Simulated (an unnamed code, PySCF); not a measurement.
System: CH2BCl2O, net charge 0, doublet state. It need not be the lowest isomer of its formula. SMILES: [CH2]OB(Cl)Cl
Structure (B3LYP-D3(BJ)/def2-TZVP (unnamed code) minimum search):
```xyz
7

B      0.0440    -0.1428     0.0315
Cl     0.3084     1.5664    -0.3128
Cl     1.4105    -1.2070     0.3091
O     -1.1924    -0.6794     0.0920
C     -2.3776    -0.0485    -0.0881
H     -3.2464    -0.6760     0.0064
H     -2.3897     1.0068    -0.3079
```
Charge 0, spin multiplicity 2.


Quantity: enthalpy of formation at 298 K (from the atomisation energy, B3LYP-D3(BJ)/def2-TZVP harmonic zero-point and thermal terms from the unnamed code, and the atoms' enthalpies of formation in the G2/97 table, which holds older values for B and Si; no spin-orbit terms, and no core term in the frozen-core levels), in kcal/mol. Correlated levels leave the core frozen unless marked. UHF or UKS for open shells. No spin-orbit coupling. No relativistic terms. The coupled-cluster limit lacks core correlation, which all-electron functionals hold. CBS(X,Y): correlation extrapolated as X^-3; Hartree-Fock from the larger set. The bracket is a focal-point correction in the basis named.

```csv
level,program,enthalpy of formation at 298 K (kcal/mol),minus last row
BLYP-D4/def2-TZVPD,unnamed code + dftd4,-93.6,-3.0
r2SCAN-D4/def2-TZVPD,unnamed code + dftd4,-105.7,-15.1
PBE0/def2-TZVPD,unnamed code,-99.1,-8.5
TPSSh-D4/def2-TZVPD,PySCF + dftd4,-94.2,-3.6
HSE06/def2-TZVPD,unnamed code,-100.0,-9.4
CAM-B3LYP/def2-TZVPD,unnamed code,-91.6,-1.0
B2PLYP-D4/def2-TZVPD,unnamed code + dftd4,-88.4,2.2
MP2/cc-pV(D+d)Z,unnamed code,-62.6,28.0
CCSD(T)/cc-pV(D+d)Z,unnamed code,-39.8,50.8
"RI-MP2/CBS(cc-pV(T+d)Z,cc-pV(Q+d)Z)+[CCSD(T)-MP2]/cc-pV(T+d)Z",unnamed code,-90.6,0.0
```
